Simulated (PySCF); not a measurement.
## Calculated properties of `O=C1CC(F)C1`

Compound: C4H5FO.
Numbering: `[O:1]=[C:2]1[CH2:3][CH:4]([F:5])[CH2:6]1` (hydrogens: H7, H8 on C3; H9 on C4; H10, H11 on C6)

Structural features include: ketone, C–F bond and cyclobutane ring.

**PBE0-D3(BJ)/def2-SVP geometry optimisation, gas phase (PySCF)**

```
Point group                  : Cs
Rotational constants A, B, C : 10.176, 2.445, 2.118 GHz
```

**B3LYP/def2-SVPD ground state, ΔSCF and vertical TDDFT (core frozen in the response) (PySCF)**

```
Dipole moment                                                     : 1.64 D
HOMO energy                                                       : -7.35 eV
LUMO energy                                                       : -1.36 eV
HOMO–LUMO gap                                                     : 5.99 eV
Lowest singlet excitation                                         : 4.22 eV (294 nm, f = 0.000)
Strongest line among the 10 lowest singlet transitions            : S9 at 8.62 eV (144 nm, f = 0.107)
Lowest triplet excitation (Tamm–Dancoff)                          : 3.70 eV
Static isotropic polarisability                                   : 49.7 au
Vertical ionisation energy                                        : 9.88 eV
Electronic spatial extent ⟨r²⟩ about the centre of nuclear charge : 551 bohr²
```

PBE0/pcSseg-1 ground state and GIAO shieldings, non-relativistic (PySCF):

```
Lowest Hirshfeld atomic charge                              : -0.23 e on O1
Highest Hirshfeld atomic charge                             : +0.17 e on C2
13C chemical shifts (computed TMS as zero) by class         : 201.9 (C2), 78.0 (C4), 56.3 (C3/C6) ppm
1H chemical shifts (computed TMS as zero) by class          : 5.01 (H9), 3.33 (H8/H10), 3.09 (H7/H11) ppm
Isotropic shieldings of nuclei other than C and H, by class : -331 (O1), 373 (F5) ppm
Mayer bond orders between heavy atoms                       : O1–C2 2.07, C2–C3 0.97, C3–C4 1.00, C4–F5 0.89, C4–C6 1.00, C6–C2 0.97
```

From B3LYP/pcJ-1 indirect spin-spin coupling, non-relativistic, gas phase; spin–dipole term left out for some pairs (PySCF):

```
Largest of the computed one-bond spin–spin couplings (means over like bonds) : 19F–13C -270.0 (F5–C4), 13C–1H +166.0 (C4–H9), 13C–1H +149.3 (C3–H7 and 1 like it), 13C–1H +136.9 (C3–H8 and 1 like it), 17O–13C +35.2 (O1–C2), 13C–13C +34.9 (C3–C4 and 1 like it), 13C–13C +32.7 (C2–C3 and 1 like it) Hz
```

**delta-SCF UKS SCAN, pcX-2 on the ionised atom, pcseg-1 elsewhere, spin-free X2C (PySCF)**

```
Core binding energies : C1s 291.3 (C3/C6), C1s 293.6 (C4), C1s 293.8 (C2), O1s 538.2 (O1), F1s 692.8 (F5) eV
```

Monoisotopic mass from the formula: 88.0324 u.

S1 lies 1.77 eV below the HOMO–LUMO gap; its leading configuration is HOMO→LUMO, weight 0.99. No computed singlet falls in the visible range (750 to 380 nm, 1.65 to 3.26 eV); S1 lies 0.96 eV above its blue end. The rotational constants make it an asymmetric top with κ = (2B − A − C)/(A − C) = -0.92, nearer the prolate limit (−1). The ΔSCF ionisation energy exceeds −ε(HOMO) by 2.53 eV with B3LYP. The vertical singlet–triplet gap S1 − T1 is 0.52 eV (TDDFT singlet less Tamm–Dancoff triplet; S1: HOMO→LUMO, weight 0.99; T1: HOMO→LUMO, weight 0.98). The largest Löwdin shares of the HOMO are 0.55 on O1, 0.13 on C2, 0.12 on C6 and 0.12 on C3. With B = h/(8π²I), that is 505.379 GHz u Å² over I, the principal moments of inertia are 49.7, 206.7 and 238.6 u Å² (most abundant isotopes); the inertial defect Ic − Ia − Ib is -17.8 u Å² (zero for a rigid planar frame, negative otherwise). The principal polarisabilities are 41.2, 51.3 and 56.6 au; their mean is the isotropic value.

One conformer stands for the species.

Time and hardware: 5 timed runs behind this (inputs of 11 atoms) needed 18 to 79 s of wall time each (median 58 s), on one thread (processor not recorded). Among them: PBE0/pcSseg-1 NMR shielding, 18 s; B3LYP/pcJ-1 indirect spin-spin coupling, 36 s; PBE0-D3(BJ)/def2-SVP geometry optimisation, 63 s; TDDFT B3LYP/def2-SVPD, 79 s. The times give a sense of scale, and aren't a controlled comparison.
